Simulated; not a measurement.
Consider the formal exchange of groups at a C–S bond: `CSC(F)(F)F` + `C/N=C/S` → `C/N=C(\C)S` + `FC(F)(F)S`.

Gas-phase electronic energies from the program, PBE0-D4/def2-TZVP geometries. CCSD(T)/CBS adds triple-zeta CCSD(T) − MP2 to the extrapolated MP2 energy (def2 sets, frozen cores). Double bonds are as drawn, so ΔE can hold a change between cis and trans. DFT in def2-TZVPP. B3LYP here is the variant with VWN-RPA as its local correlation; programs differ in this. One conformer a species, not always the lowest.

| level | ΔE (kcal/mol) | difference from CCSD(T)/CBS |
| --- | --- | --- |
| PBE-D4 | -2.6 | 0.3 |
| B3LYP-D4 | -2.5 | 0.4 |
| ωB97X-V | -3.0 | -0.1 |
| B2PLYP | -2.4 | 0.5 |
| PBE | -2.0 | 0.9 |
| r2SCAN | -2.8 | 0.1 |
| B3LYP | -1.7 | 1.2 |
| CCSD/def2-TZVPP | -3.4 | -0.5 |
| SCS-MP2/def2-QZVPP | -2.9 | 0.0 |
| CCSD/CBS(def2) | -2.8 | 0.1 |
| CCSD(T)/CBS | -2.9 | 0 |

Largest T1 diagnostic among the species: 0.013.

The D4 term adds −0.9 kcal/mol with B3LYP and −0.5 kcal/mol with PBE0; it sums over pairs of atoms, weighted by their polarisabilities, and B3LYP, whose exchange is more repulsive, gets the larger term. In def2-TZVPP, CCSD(T) changes the Hartree–Fock value by −1.9 kcal/mol (the triples alone add −0.2 kcal/mol) and MP2 changes it by −2.4 kcal/mol.

CCSD(T)/CBS has its own doubt, a few kJ/mol and more with outer-core shells, so smaller differences from it don't rank the levels.

Wall-clock times of runs on species here (6 to 12 atoms): PBE-D4/def2-TZVPP single point (4 runs), 1.2 to 3 s each; B3LYP-D4/def2-TZVPP single point (4 runs), 1.9 to 4.9 s each; PBE0-D4/def2-TZVP relaxation (4 runs), 13 to 31 s each; PBE0-D4/def2-TZVP vibrational analysis (3 runs), 49 s to 2.2 min each. They ran on 2 to 4 threads of AMD EPYC 7B13 or Arm Neoverse V1 (where recorded). Some hosts were shared, and the program was a development build.
